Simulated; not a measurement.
A nudged elastic band was laid between two geometries of BClH2O + H2 (7 atoms, charge 0, multiplicity 1).

The calculation used RKS PBE-D4/6-31G* in the program.

| Property | Result |
| --- | --- |
| movable images | 5 |
| climbing image | yes |
| spring | 5.0 eV/Å² |
| optimiser | quadratic models (default) |
| start path | through a guess of the saddle point |
| force threshold | 0.05 eV/Å |
| iteration limit | 60 |
| end points | relaxed |

First end point:

```xyz
7
Properties=species:S:1:pos:R:3
B -0.240 -0.728 -0.008
Cl -0.008 -1.452 1.603
O 0.790 -0.164 -0.683
H 1.631 -0.211 -0.180
H -1.328 -0.739 -0.506
H 0.523 2.240 0.568
H 0.470 2.774 1.093
```

Last end point:

```xyz
7
Properties=species:S:1:pos:R:3
B -0.443 0.487 -0.687
Cl 1.450 0.476 3.035
O 0.521 -0.118 0.076
H 0.944 -0.883 -0.364
H -0.692 0.065 -1.791
H -0.990 1.431 -0.182
H 1.047 0.261 1.799
```

**Question.** What changes between the two ends?

**Answer.** Bonds broken: B1–Cl2, H6–H7. Bonds formed: B1–H6, Cl2–H7. BClH2O + H2 becomes BH3O + ClH.

**Question.** What energy profile does the band end with?

**Answer.** The forces met the threshold. The highest image is number 3 of 0 to 6, 1.66 eV above the first end and 0.85 eV above the last; the last end lies 0.81 eV above the first. A vibrational analysis at the climbing image gives one clearly imaginary mode, 708i cm⁻¹: a first-order saddle point. The orbitals stay closed-shell, which can raise the energy where a bond breaks towards radicals; this wasn't checked here.

| image | path coordinate (Å) | energy (eV) | B1–Cl2 (Å) | H6–H7 (Å) | B1–H6 (Å) |
| --- | --- | --- | --- | --- | --- |
| 0 | 0.00 | 0.00 | 1.78 | 0.75 | 3.12 |
| 1 | 1.19 | 0.02 | 1.78 | 0.75 | 3.04 |
| 2 | 2.38 | 0.53 | 1.82 | 0.76 | 2.06 |
| 3 | 3.57 | 1.66 | 2.21 | 1.00 | 1.32 |
| 4 | 4.97 | 0.98 | 3.45 | 1.95 | 1.21 |
| 5 | 6.36 | 0.89 | 3.67 | 2.66 | 1.20 |
| 6 | 7.76 | 0.81 | 4.18 | 3.07 | 1.20 |

**Question.** What is the geometry of the highest image?

**Answer.** 
```xyz
7
Properties=species:S:1:pos:R:3
B 0.079 0.240 0.028
Cl 0.054 -0.184 2.192
O 1.321 0.052 -0.517
H 1.379 -0.819 -0.952
H -0.975 -0.205 -0.327
H -0.056 1.531 0.282
H 0.035 1.103 1.180
```

**Question.** What are the harmonic wavenumbers there?

**Answer.** 708i, 257, 389, 548, 720, 896, 971, 1053, 1095, 1276, 1351, 1686, 2123, 2656, 3695 cm⁻¹.

Time of the run: 2.2 min on 1 thread of Arm Neoverse V1, with other jobs on the host, peak memory 0.1 GiB.
